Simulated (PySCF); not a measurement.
# Structure revision by computed shifts

A compound C4H5N gives the data below (simulated from a calculation) and was assigned the structure `C=CCC#N`.

13C{1H} NMR (computed): δ 161.7 (CH), 122.9 (C), 108.5 (CH), 23.1 (CH3).

1H NMR (500 MHz, computed): δ 6.98 (m, 1H), 5.48 (d, 1H), 1.97 (d, 3H).

Computed data (PySCF 2.14): PBE0-D3(BJ)/def2-TZVP structure, shielding tensors at B97-2/pcSseg-2 (GIAO). Isolated molecule, one averaged value for each set of equivalent atoms, relativity neglected, single conformer.

Chemical shifts δ = σref − σ; 1H (31.64 ppm), 13C (185.38 ppm) against TMS, all at this level.

Question: Compare with the shifts computed for the proposed structure, pairing carbons in order of shift.

Answer: Structure with atom numbers: `[CH2:1]=[CH:2][CH2:3][C:4]#[N:5]`; H(Xn) means a hydrogen on atom n.

```tsv
atom	computed for proposal	given list	difference
C2	139.1	161.7	-22.6
C1	127.5	122.9	+4.6
C4	122.4	108.5	+13.9
C3	25.8	23.1	+2.7
```

The rms difference is 13.5 ppm and the largest -22.6 ppm at C2 (alkene CH). The carbon types in order of shift don't match either: CH, CH2, C, CH2 for the proposal against CH, C, CH, CH3 in the data. The proposal doesn't fit.

Question: Which isomer fits?

Answer: (E)-2-Butenenitrile.

1. Carbon types of the structure: 1 × C, 2 × CH, 1 × CH3, which accounts for all hydrogens.
2. δC 161.7, 108.5: alkene CH; an sp2 carbon of a C=C bond.
3. δC 122.9: nitrile carbon; this is the usual window of a C≡N carbon, which has no attached hydrogen.
4. δH 6.98, 5.48: hydrogen on an alkene CH; olefinic region.
5. δH 1.97: hydrogen on an allylic methyl carbon; allylic position.

Other isomers checked: c1cc[nH]c1 (rms 50.3 ppm); N#CC1CC1 (rms 78.0 ppm).

The shifts were computed for this structure.

Shifts are as computed. Against solution values, carbons near 30 ppm lie about +3 ppm off and those near 130 ppm about +7 ppm. Of 1211 compounds with measured shifts, 218 miss one by over three times the rms of a fit or turn the order of signals round; such compounds aren't used in these exercises. Multiplicities follow the n + 1 count of equivalent neighbours, as no J values were calculated; m marks all less simple cases, F and P coupling included.

Run times: 4 timed runs behind this (B97-2/pcSseg-2 NMR shielding; inputs of 10 atoms) needed 14 to 37 s of wall time each, on 1 to 2 threads of various AMD EPYC, Arm Neoverse and Intel Xeon processors. The hosts were shared, so the times are rough.
